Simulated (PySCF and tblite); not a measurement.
4 constitutional isomers of C₄H₁₀O:

| isomer | SMILES |
| --- | --- |
| A | [CH3:1][CH:2]([CH3:3])[CH2:4][OH:5] |
| B | [CH3:1][CH2:2][C@H:3]([CH3:4])[OH:5] |
| C | [CH3:1][O:2][CH:3]([CH3:4])[CH3:5] |
| D | [CH3:1][C:2]([CH3:3])([CH3:4])[OH:5] |

Measured ¹³C shifts of one of them (ppm against TMS, one entry a carbon; solvent not stated per compound (mostly CDCl3 or CCl4); Pretsch, Buehlmann, Badertscher, Structure Determination of Organic Compounds, 4th ed. (2009)): 72.6, 54.9, 21.4, 21.4.

Protocol: conformer search, at most 5 conformers an isomer, GFN2-xTB geometries, energies PBE0/def2-TZVP (IEF-PCM, chloroform) (D3(BJ) added where defined), GIAO shieldings CAM-B3LYP/pcSseg-1 (IEF-PCM, chloroform), weights at 298.15 K with GFN2-xTB thermal terms. Programs: PySCF with density fitting and tblite.

Computed shifts in falling order:

```tsv
carbon	measured	A	B	C	D
1	72.6	76.4	75.6	78.9	72.5
2	54.9	37.0	37.4	59.5	33.9
3	21.4	20.9	27.3	24.2	33.9
4	21.4	20.9	13.1	24.2	33.9
```

Which structure fits the measured spectrum?

After a straight-line fit of each column to the measured values (slope held to 0.85 to 1.15; an offset alone for few or close values), with errors scored by one-sided Student-t tails (width 2 ppm, 10 degrees of freedom):

| isomer | slope | mean error (ppm) | largest error | P (%) |
| --- | --- | --- | --- | --- |
| A | 1.000 | 7.06 | 14.1 | 0.0 |
| B | 1.000 | 8.69 | 13.2 | 0.0 |
| C | 1.000 | 1.34 | 2.2 | 100.0 |
| D | 1.000 | 11.50 | 22.0 | 0.0 |

The score favours C, which is the compound measured. Its computed assignment: ¹H (against TMS): 3.64 (H1, 3H), 3.44 (H3, 1H), 1.17 (H4/H5, 6H). ¹³C (against TMS): 78.9 (C3), 59.5 (C1), 24.2 (C4/C5).

H on N, O and S are left out: they exchange, and hydrogen bonds move them by several ppm. Shifts are unscaled: against experiment ¹³C can be off by 15 ppm or more and ¹H by 0.8 ppm. A force-field rotamer fell away at GFN2-xTB, so the set may lack it. The cap on conformers cut off some of the population, so the set may be incomplete. The search found a single conformer for at least one isomer; other rotamers may be missing.

Cost: the run behind this (15 atoms in its input) took 7.6 min (wall time) on one thread of Arm Neoverse V2, with a peak memory of 0.83 GiB. The host was shared with other jobs, which can slow a run.
